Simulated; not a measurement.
Input file:

```yaml
crystal:
  periodic: [false, false, false]
  atoms:
    - {symbol: C, position_ang: [0.000000, 0.000000, 0.000000]}
    - {symbol: F, position_ang: [0.000000, 0.000000, 3.254000]}
basis:
  gaussian: {orbitals: "6-31G*"}
total_charge: 1
magnetization: {spin_polarized: false, initial_magnetization: 2}
correlation: {active_space: {window: {electrons: 4, orbitals: 4}, places: [1, 2]}}
```

```sh
$ dft run in.yaml --threads 1 --pin off --events-out ev --progress --plain --max-ram 2393MiB
```

Problem. How does this run end?

Solution. Refused. The input was made wrong on purpose (two definitions of the active space), so the run isn't a sound calculation of what was asked.
```
Error: invalid value for `correlation.active_space`: name one of window, places and ras
```

Timing: the calculation behind this (2 atoms in its input) lasted 0.03 s of wall time on one thread of Arm Neoverse V1. The host was shared, so the time is rough. The program was a development build.
